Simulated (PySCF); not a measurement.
# C₅H₃F: core binding energies at several levels of theory

Aim: compute the core binding energies of C₅H₃F (`C#CC1=C[C@@H]1F`) at several levels, and see how far they spread and what each costs.

Programs: PySCF 2.14.0, with density-fitted response routines of our own. Each step states its level of theory. These are calculated values for one molecule in the gas phase, unless marked as measured. Atoms count from 0, in the outputs and in this text.

## Step 1: Starting geometry

9 atoms, charge 0, multiplicity 1; geometry from: GFN2-xTB. The atoms were then displaced at random by about 0.01 Å, so the start is not that level's minimum.

Bonds of the start (Å): C0–C1 1.23, C1–C2 1.39, C2–C3 1.27, C3–C4 1.48, C4–F5 1.39, C4–C2 1.48, C0–H6 1.04, C3–H7 1.07, C4–H8 1.07.

## Step 2: Geometry optimisation at PBE0-D3(BJ)/def2-SVP

Job settings and geometry (Å):

```
{"job": {"xc": "PBE0", "basis": "def2-SVP", "d3": "d3bj", "grid": 1, "shake": 0.01, "kind": "geom"}, "charge": 0, "multiplicity": 1}
C      2.558680     0.035100     0.144150
C      1.343610     0.078720    -0.048710
C     -0.038690     0.077750    -0.215960
C     -1.091350     0.457390    -0.820210
C     -1.308420    -0.434420     0.339580
F     -1.774910     0.125870     1.528650
H      3.586930     0.058010     0.282550
H     -1.592540     1.042160    -1.566490
H     -1.625500    -1.457730     0.322720
```

On the command line:

```sh
$ OMP_NUM_THREADS=1 python probes_run.py task.json out
```

This one command runs all jobs of the session in turn.

Output:

```text
step   0  E = -291.47074517  max force = 0.066485
step   1  E = -291.47524112  max force = 0.013214
step   2  E = -291.47612213  max force = 0.005773
step   3  E = -291.47676589  max force = 0.010929
step   4  E = -291.47694797  max force = 0.003300
step   5  E = -291.47699262  max force = 0.000705
step   6  E = -291.47700038  max force = 0.001125
step   7  E = -291.47700469  max force = 0.000679
step   8  E = -291.47700523  max force = 0.000209
optimisation converged
```

Wall time 48 s (1 thread of Arm Neoverse N1, shared host); peak memory 0.4 GiB.

Step by step:

| step | energy from step 0 (eV) | largest force component (eV/Å) |
| --- | --- | --- |
| 0 | 0.0000 | 3.4188 |
| 1 | -0.1223 | 0.6795 |
| 2 | -0.1463 | 0.2969 |
| 3 | -0.1638 | 0.5620 |
| 4 | -0.1688 | 0.1697 |
| 5 | -0.1700 | 0.0363 |
| 6 | -0.1702 | 0.0578 |
| 7 | -0.1703 | 0.0349 |
| 8 | -0.1703 | 0.0107 |

Distances of close pairs at the start and the end, largest changes first:

| bond | before (Å) | after (Å) | change (Å) |
| --- | --- | --- | --- |
| C2–C3 | 1.272 | 1.317 | +0.045 |
| C0–H6 | 1.038 | 1.075 | +0.037 |
| C4–H8 | 1.071 | 1.099 | +0.028 |
| C4–F5 | 1.395 | 1.369 | -0.026 |
| C3–C4 | 1.479 | 1.461 | -0.018 |
| C0–C1 | 1.231 | 1.214 | -0.017 |
| C3–H7 | 1.072 | 1.088 | +0.016 |
| C1–C2 | 1.392 | 1.397 | +0.005 |

The end geometry stands in the next job.

| at the end point | value |
| --- | --- |
| point group (found at 0.08 Å tolerance) | C1 |
| rotational constants (GHz, main isotopes) | 9.823, 2.218, 1.906 |
| dipole moment (D) | 1.95 |

## Step 3: Core-electron binding energies: SCAN, X2C

Job settings and geometry (Å):

```
{"job": {"kind": "xps"}, "charge": 0, "multiplicity": 1}
C      2.562773     0.109603     0.022983
C      1.353761     0.100748    -0.086785
C     -0.039855     0.062122    -0.179978
C     -1.166866     0.415451    -0.761631
C     -1.297159    -0.435145     0.419652
F     -1.728556     0.113968     1.596683
H      3.633373     0.126584     0.115062
H     -1.665552     0.982520    -1.544836
H     -1.594241    -1.492844     0.383795
```

Level: delta-SCF UKS SCAN, pcX-2 on the ionised atom, pcseg-1 elsewhere, spin-free X2C.

Output:

```text
ground state, core basis on atom 0 (C), 130 functions
  cycle   1  E = -291.95410243  |g| = 5.24e-01
  cycle   2  E = -291.90922508  |g| = 7.48e-01
  cycle   3  E = -292.00584863  |g| = 1.46e-01
  cycle   4  E = -292.00990257  |g| = 5.00e-02
  cycle   5  E = -292.01028576  |g| = 3.53e-02
  cycle   6  E = -292.01061861  |g| = 7.92e-03
  cycle   7  E = -292.01063017  |g| = 4.15e-03
  cycle   8  E = -292.01063412  |g| = 7.84e-04
  cycle   9  E = -292.01063496  |g| = 3.03e-04
  E(ground) = -292.01580032 Eh
hole in C 1s of atom 0
  cycle   1  E = -280.74001412  |g| = 1.50e+00
  cycle   2  E = -277.99761303  |g| = 2.52e+00
  cycle   3  E = -280.96987300  |g| = 7.80e-01
  cycle   4  E = -281.18084317  |g| = 5.43e-01
  cycle   5  E = -281.27955285  |g| = 3.12e-01
  cycle   6  E = -281.32718319  |g| = 5.19e-02
  cycle   7  E = -281.32856924  |g| = 2.98e-02
  cycle   8  E = -281.32909209  |g| = 1.43e-02
  cycle   9  E = -281.32936563  |g| = 7.97e-03
  cycle  10  E = -281.32955098  |g| = 6.42e-03
  cycle  11  E = -281.32965999  |g| = 3.96e-03
  cycle  12  E = -281.32971015  |g| = 2.75e-03
  cycle  13  E = -281.32972269  |g| = 1.76e-03
  cycle  14  E = -281.32973569  |g| = 1.01e-03
  cycle  15  E = -281.32974130  |g| = 5.90e-04
  cycle  16  E = -281.32974166  |g| = 2.12e-04
  E(ion) = -281.33427440 Eh   <S^2> = 0.8786   hole on atom = 1.000   binding energy = 290.659 eV
ground state, core basis on atom 1 (C), 130 functions
  cycle   1  E = -292.01136959  |g| = 6.43e-02
  cycle   2  E = -292.00954027  |g| = 8.67e-02
  cycle   3  E = -292.01086060  |g| = 5.26e-02
  cycle   4  E = -292.01161290  |g| = 1.11e-02
  cycle   5  E = -292.01164191  |g| = 2.30e-03
  cycle   6  E = -292.01164339  |g| = 5.43e-04
  cycle   7  E = -292.01164490  |g| = 2.25e-04
  E(ground) = -292.01730502 Eh
hole in C 1s of atom 1
  cycle   1  E = -280.73306830  |g| = 1.51e+00
  cycle   2  E = -279.08249413  |g| = 2.31e+00
  cycle   3  E = -281.05478966  |g| = 6.88e-01
  cycle   4  E = -281.17643698  |g| = 4.82e-01
  cycle   5  E = -281.26866276  |g| = 2.48e-01
  cycle   6  E = -281.29682996  |g| = 1.02e-01
  cycle   7  E = -281.30346438  |g| = 3.00e-02
  cycle   8  E = -281.30423522  |g| = 1.39e-02
  cycle   9  E = -281.30466047  |g| = 1.16e-02
  cycle  10  E = -281.30502420  |g| = 9.42e-03
  cycle  11  E = -281.30533655  |g| = 6.65e-03
  cycle  12  E = -281.30548041  |g| = 4.86e-03
  cycle  13  E = -281.30554853  |g| = 2.12e-03
  cycle  14  E = -281.30556977  |g| = 1.26e-03
  cycle  15  E = -281.30557192  |g| = 9.05e-04
  cycle  16  E = -281.30557371  |g| = 4.32e-04
  E(ion) = -281.31002264 Eh   <S^2> = 0.9251   hole on atom = 1.000   binding energy = 291.360 eV
ground state, core basis on atom 2 (C), 130 functions
  cycle   1  E = -292.01073159  |g| = 6.05e-02
  cycle   2  E = -292.01002986  |g| = 5.52e-02
  cycle   3  E = -292.00981453  |g| = 6.06e-02
  cycle   4  E = -292.01085323  |g| = 1.03e-02
  cycle   5  E = -292.01087891  |g| = 2.22e-03
  cycle   6  E = -292.01087968  |g| = 5.80e-04
  cycle   7  E = -292.01088016  |g| = 1.14e-04
  E(ground) = -292.01639872 Eh
hole in C 1s of atom 2
  cycle   1  E = -280.70618010  |g| = 1.52e+00
  cycle   2  E = -279.37605631  |g| = 2.20e+00
  cycle   3  E = -280.99122918  |g| = 7.74e-01
  cycle   4  E = -281.13496119  |g| = 4.97e-01
  cycle   5  E = -281.24975138  |g| = 2.33e-01
  cycle   6  E = -281.27773194  |g| = 8.11e-02
  cycle   7  E = -281.28138561  |g| = 2.67e-02
  cycle   8  E = -281.28192489  |g| = 1.61e-02
  cycle   9  E = -281.28219110  |g| = 9.43e-03
  cycle  10  E = -281.28243538  |g| = 7.82e-03
  cycle  11  E = -281.28276350  |g| = 5.32e-03
  cycle  12  E = -281.28289984  |g| = 2.66e-03
  cycle  13  E = -281.28292672  |g| = 1.46e-03
  cycle  14  E = -281.28293527  |g| = 1.11e-03
  cycle  15  E = -281.28293752  |g| = 6.02e-04
  cycle  16  E = -281.28293868  |g| = 5.12e-04
  cycle  17  E = -281.28293999  |g| = 3.88e-04
  E(ion) = -281.28732466 Eh   <S^2> = 0.8877   hole on atom = 1.000   binding energy = 291.953 eV
ground state, core basis on atom 3 (C), 130 functions
  cycle   1  E = -292.00978825  |g| = 5.99e-02
  cycle   2  E = -292.00934271  |g| = 4.75e-02
  cycle   3  E = -292.00934645  |g| = 4.59e-02
  cycle   4  E = -292.00991184  |g| = 5.44e-03
  cycle   5  E = -292.00991908  |g| = 8.75e-04
  cycle   6  E = -292.00992031  |g| = 4.65e-04
  E(ground) = -292.01511075 Eh
hole in C 1s of atom 3
  cycle   1  E = -280.72203180  |g| = 1.51e+00
  cycle   2  E = -278.90857941  |g| = 2.32e+00
  cycle   3  E = -280.99006935  |g| = 7.48e-01
  cycle   4  E = -281.08052532  |g| = 6.12e-01
  cycle   5  E = -281.27269784  |g| = 2.72e-01
  cycle   6  E = -281.31007551  |g| = 6.57e-02
  cycle   7  E = -281.31145273  |g| = 2.95e-02
  cycle   8  E = -281.31182698  |g| = 9.15e-03
  cycle   9  E = -281.31190159  |g| = 4.72e-03
  cycle  10  E = -281.31193079  |g| = 2.84e-03
  cycle  11  E = -281.31195548  |g| = 1.84e-03
  cycle  12  E = -281.31197061  |g| = 1.12e-03
  cycle  13  E = -281.31197398  |g| = 8.59e-04
  cycle  14  E = -281.31197679  |g| = 3.50e-04
  E(ion) = -281.31682023 Eh   <S^2> = 0.8065   hole on atom = 1.000   binding energy = 291.115 eV
ground state, core basis on atom 4 (C), 130 functions
  cycle   1  E = -292.01334186  |g| = 5.95e-02
  cycle   2  E = -292.01302976  |g| = 4.03e-02
  cycle   3  E = -292.01282974  |g| = 4.71e-02
  cycle   4  E = -292.01341994  |g| = 1.02e-02
  cycle   5  E = -292.01344602  |g| = 2.37e-03
  cycle   6  E = -292.01344727  |g| = 8.97e-04
  cycle   7  E = -292.01344865  |g| = 1.17e-04
  E(ground) = -292.01728316 Eh
hole in C 1s of atom 4
  cycle   1  E = -280.66520472  |g| = 1.51e+00
  cycle   2  E = -277.25338989  |g| = 2.90e+00
  cycle   3  E = -280.74479185  |g| = 9.74e-01
  cycle   4  E = -281.10015989  |g| = 5.52e-01
  cycle   5  E = -281.18492943  |g| = 2.88e-01
  cycle   6  E = -281.20542919  |g| = 2.14e-01
  cycle   7  E = -281.22947983  |g| = 3.57e-02
  cycle   8  E = -281.23005391  |g| = 1.39e-02
  cycle   9  E = -281.23013871  |g| = 6.82e-03
  cycle  10  E = -281.23015936  |g| = 4.38e-03
  cycle  11  E = -281.23017288  |g| = 1.62e-03
  cycle  12  E = -281.23017737  |g| = 7.86e-04
  cycle  13  E = -281.23017746  |g| = 4.28e-04
  E(ion) = -281.23435910 Eh   <S^2> = 0.7755   hole on atom = 1.000   binding energy = 293.418 eV
ground state, core basis on atom 5 (F), 130 functions
  cycle   1  E = -292.05212132  |g| = 1.18e-01
  cycle   2  E = -292.05165481  |g| = 6.69e-02
  cycle   3  E = -292.05166717  |g| = 6.79e-02
  cycle   4  E = -292.05233735  |g| = 3.81e-03
  cycle   5  E = -292.05233877  |g| = 1.20e-03
  cycle   6  E = -292.05234084  |g| = 5.66e-04
  cycle   7  E = -292.05233978  |g| = 1.44e-04
  E(ground) = -292.05896508 Eh
hole in F 1s of atom 5
  cycle   1  E = -265.71217306  |g| = 2.58e+00
  cycle   2  E = -265.09309504  |g| = 2.39e+00
  cycle   3  E = -266.29743437  |g| = 7.58e-01
  cycle   4  E = -266.43694179  |g| = 5.43e-01
  cycle   5  E = -266.55910864  |g| = 3.07e-01
  cycle   6  E = -266.61049080  |g| = 6.95e-02
  cycle   7  E = -266.61275076  |g| = 1.42e-02
  cycle   8  E = -266.61280930  |g| = 9.09e-03
  cycle   9  E = -266.61285060  |g| = 3.43e-03
  cycle  10  E = -266.61285760  |g| = 8.37e-04
  cycle  11  E = -266.61285818  |g| = 3.47e-04
  E(ion) = -266.62583023 Eh   <S^2> = 0.7575   hole on atom = 1.000   binding energy = 692.071 eV
```

Run time: 53 s. Hardware: 1 thread of Arm Neoverse N1, shared host; peak memory 0.42 GiB.

The holes in one table. −ε is the ground-state orbital energy:

| hole | stands for | environment | ΔSCF (eV) | −ε (eV) | ⟨S²⟩ |
| --- | --- | --- | --- | --- | --- |
| C1s on C0 | C0 | terminal alkyne carbon | 290.66 (doubtful) | 274.3 | 0.879 |
| C1s on C1 | C1 | alkyne carbon | 291.36 (doubtful) | 274.5 | 0.925 |
| C1s on C2 | C2 | fully substituted alkene carbon | 291.95 (doubtful) | 275.3 | 0.888 |
| C1s on C3 | C3 | alkene CH | 291.12 | 274.8 | 0.806 |
| C1s on C4 | C4 | three-membered-ring carbon bearing a halogen | 293.42 | 276.4 | 0.775 |
| F1s on F5 | F5 | fluorine on an sp3 carbon | 692.07 | 666.4 | 0.758 |

Doubtful: the ion did not converge, its hole moved, or its ⟨S²⟩ is well above 0.75.

## Step 4: Core holes by ΔSCF: B3LYP, X2C

The job, as its differences from that of step 3:

```diff
@@ -1,2 +1,2 @@
-{"job": {"kind": "xps"}, "charge": 0, "multiplicity": 1}
+{"job": {"kind": "xps", "xc": "B3LYP"}, "charge": 0, "multiplicity": 1}
 C      2.562773     0.109603     0.022983
```

Level: delta-SCF UKS B3LYP, pcX-2 on the ionised atom, pcseg-1 elsewhere, spin-free X2C.

Output:

```text
ground state, core basis on atom 0 (C), 130 functions
  cycle   1  E = -292.09275274  |g| = 5.03e-01
  cycle   2  E = -292.05471893  |g| = 7.05e-01
  cycle   3  E = -292.13920371  |g| = 1.17e-01
  cycle   4  E = -292.14153273  |g| = 6.55e-02
  cycle   5  E = -292.14255907  |g| = 2.18e-02
  cycle   6  E = -292.14266451  |g| = 4.69e-03
  cycle   7  E = -292.14266907  |g| = 2.41e-03
  cycle   8  E = -292.14266956  |g| = 3.24e-04
  E(ground) = -292.14240839 Eh
hole in C 1s of atom 0
  cycle   1  E = -280.87472945  |g| = 1.51e+00
  cycle   2  E = -279.05151457  |g| = 2.29e+00
  cycle   3  E = -281.25141844  |g| = 5.78e-01
  cycle   4  E = -281.36618104  |g| = 3.92e-01
  cycle   5  E = -281.43417455  |g| = 1.99e-01
  cycle   6  E = -281.45234965  |g| = 3.00e-02
  cycle   7  E = -281.45289003  |g| = 8.24e-03
  cycle   8  E = -281.45294923  |g| = 5.89e-03
  cycle   9  E = -281.45297871  |g| = 2.54e-03
  cycle  10  E = -281.45300695  |g| = 1.26e-03
  cycle  11  E = -281.45300965  |g| = 6.06e-04
  cycle  12  E = -281.45300977  |g| = 1.74e-04
  E(ion) = -281.45274275 Eh   <S^2> = 0.7875   hole on atom = 1.000   binding energy = 290.881 eV
ground state, core basis on atom 1 (C), 130 functions
  cycle   1  E = -292.14356185  |g| = 4.65e-02
  cycle   2  E = -292.14302485  |g| = 5.17e-02
  cycle   3  E = -292.14341858  |g| = 3.26e-02
  cycle   4  E = -292.14368189  |g| = 4.61e-03
  cycle   5  E = -292.14368871  |g| = 1.01e-03
  cycle   6  E = -292.14368856  |g| = 1.63e-04
  E(ground) = -292.14354487 Eh
hole in C 1s of atom 1
  cycle   1  E = -280.86939946  |g| = 1.52e+00
  cycle   2  E = -279.79919538  |g| = 2.06e+00
  cycle   3  E = -281.23480091  |g| = 6.57e-01
  cycle   4  E = -281.37856065  |g| = 3.21e-01
  cycle   5  E = -281.42428292  |g| = 8.96e-02
  cycle   6  E = -281.42820775  |g| = 3.56e-02
  cycle   7  E = -281.42883996  |g| = 1.42e-02
  cycle   8  E = -281.42899719  |g| = 4.24e-03
  cycle   9  E = -281.42905339  |g| = 2.97e-03
  cycle  10  E = -281.42908450  |g| = 1.56e-03
  cycle  11  E = -281.42909310  |g| = 4.68e-04
  E(ion) = -281.42894532 Eh   <S^2> = 0.7863   hole on atom = 1.000   binding energy = 291.559 eV
ground state, core basis on atom 2 (C), 130 functions
  cycle   1  E = -292.14244053  |g| = 4.53e-02
  cycle   2  E = -292.14231690  |g| = 3.10e-02
  cycle   3  E = -292.14240619  |g| = 2.37e-02
  cycle   4  E = -292.14252792  |g| = 7.39e-03
  cycle   5  E = -292.14254064  |g| = 1.44e-03
  cycle   6  E = -292.14254027  |g| = 2.72e-04
  E(ground) = -292.14239887 Eh
hole in C 1s of atom 2
  cycle   1  E = -280.84321622  |g| = 1.53e+00
  cycle   2  E = -279.80753987  |g| = 2.07e+00
  cycle   3  E = -281.23669172  |g| = 6.11e-01
  cycle   4  E = -281.32636395  |g| = 3.99e-01
  cycle   5  E = -281.40103818  |g| = 1.21e-01
  cycle   6  E = -281.40745641  |g| = 4.11e-02
  cycle   7  E = -281.40836425  |g| = 1.16e-02
  cycle   8  E = -281.40846094  |g| = 4.57e-03
  cycle   9  E = -281.40848559  |g| = 2.64e-03
  cycle  10  E = -281.40850630  |g| = 1.37e-03
  cycle  11  E = -281.40851913  |g| = 5.12e-04
  cycle  12  E = -281.40852108  |g| = 2.29e-04
  E(ion) = -281.40840920 Eh   <S^2> = 0.7777   hole on atom = 1.000   binding energy = 292.087 eV
ground state, core basis on atom 3 (C), 130 functions
  cycle   1  E = -292.14163154  |g| = 4.70e-02
  cycle   2  E = -292.14121746  |g| = 4.66e-02
  cycle   3  E = -292.14161087  |g| = 2.51e-02
  cycle   4  E = -292.14177071  |g| = 2.81e-03
  cycle   5  E = -292.14177354  |g| = 7.52e-04
  cycle   6  E = -292.14177337  |g| = 1.85e-04
  E(ground) = -292.14146198 Eh
hole in C 1s of atom 3
  cycle   1  E = -280.85677246  |g| = 1.52e+00
  cycle   2  E = -279.47067031  |g| = 2.18e+00
  cycle   3  E = -281.24269319  |g| = 5.90e-01
  cycle   4  E = -281.29709188  |g| = 4.93e-01
  cycle   5  E = -281.42144979  |g| = 1.79e-01
  cycle   6  E = -281.43675709  |g| = 3.66e-02
  cycle   7  E = -281.43722979  |g| = 1.48e-02
  cycle   8  E = -281.43732791  |g| = 3.83e-03
  cycle   9  E = -281.43734407  |g| = 1.81e-03
  cycle  10  E = -281.43735046  |g| = 1.18e-03
  cycle  11  E = -281.43735430  |g| = 3.36e-04
  E(ion) = -281.43702980 Eh   <S^2> = 0.7742   hole on atom = 1.000   binding energy = 291.282 eV
ground state, core basis on atom 4 (C), 130 functions
  cycle   1  E = -292.14411447  |g| = 4.76e-02
  cycle   2  E = -292.14397307  |g| = 3.73e-02
  cycle   3  E = -292.14416297  |g| = 1.99e-02
  cycle   4  E = -292.14422641  |g| = 8.53e-03
  cycle   5  E = -292.14424392  |g| = 9.92e-04
  cycle   6  E = -292.14424456  |g| = 2.61e-04
  E(ground) = -292.14403817 Eh
hole in C 1s of atom 4
  cycle   1  E = -280.79962926  |g| = 1.51e+00
  cycle   2  E = -278.56299001  |g| = 2.62e+00
  cycle   3  E = -281.18640057  |g| = 5.71e-01
  cycle   4  E = -281.25878122  |g| = 4.59e-01
  cycle   5  E = -281.33996501  |g| = 1.85e-01
  cycle   6  E = -281.35466631  |g| = 8.52e-02
  cycle   7  E = -281.35787067  |g| = 1.36e-02
  cycle   8  E = -281.35794490  |g| = 4.71e-03
  cycle   9  E = -281.35795518  |g| = 2.08e-03
  cycle  10  E = -281.35795710  |g| = 1.04e-03
  cycle  11  E = -281.35795839  |g| = 6.17e-04
  cycle  12  E = -281.35795871  |g| = 1.20e-04
  E(ion) = -281.35773755 Eh   <S^2> = 0.7621   hole on atom = 1.000   binding energy = 293.510 eV
ground state, core basis on atom 5 (F), 130 functions
  cycle   1  E = -292.19039631  |g| = 8.42e-02
  cycle   2  E = -292.19010687  |g| = 5.77e-02
  cycle   3  E = -292.19036763  |g| = 3.96e-02
  cycle   4  E = -292.19058577  |g| = 3.92e-03
  cycle   5  E = -292.19058978  |g| = 1.22e-03
  cycle   6  E = -292.19059075  |g| = 3.03e-04
  E(ground) = -292.19013084 Eh
hole in F 1s of atom 5
  cycle   1  E = -265.86156959  |g| = 2.60e+00
  cycle   2  E = -265.53154541  |g| = 2.30e+00
  cycle   3  E = -266.62129716  |g| = 5.60e-01
  cycle   4  E = -266.69105565  |g| = 3.90e-01
  cycle   5  E = -266.76035493  |g| = 1.27e-01
  cycle   6  E = -266.76768569  |g| = 4.87e-02
  cycle   7  E = -266.76886421  |g| = 4.78e-03
  cycle   8  E = -266.76887564  |g| = 1.52e-03
  cycle   9  E = -266.76887699  |g| = 1.04e-03
  cycle  10  E = -266.76887731  |g| = 1.41e-04
  E(ion) = -266.76847541 Eh   <S^2> = 0.7552   hole on atom = 1.000   binding energy = 691.758 eV
```

It took 61 s on 1 thread of Arm Neoverse N1, shared host; peak memory 0.48 GiB.

Binding energies by hole, beside the orbital energy of the ground state; the difference holds orbital relaxation and, for a density functional, its self-interaction error:

| hole | stands for | environment | ΔSCF (eV) | −ε (eV) | ⟨S²⟩ |
| --- | --- | --- | --- | --- | --- |
| C1s on C0 | C0 | terminal alkyne carbon | 290.88 | 277.7 | 0.788 |
| C1s on C1 | C1 | alkyne carbon | 291.56 | 277.9 | 0.786 |
| C1s on C2 | C2 | fully substituted alkene carbon | 292.09 | 278.6 | 0.778 |
| C1s on C3 | C3 | alkene CH | 291.28 | 278.2 | 0.774 |
| C1s on C4 | C4 | three-membered-ring carbon bearing a halogen | 293.51 | 279.8 | 0.762 |
| F1s on F5 | F5 | fluorine on an sp3 carbon | 691.76 | 671.8 | 0.755 |

(Continued in part 2 of 4.)
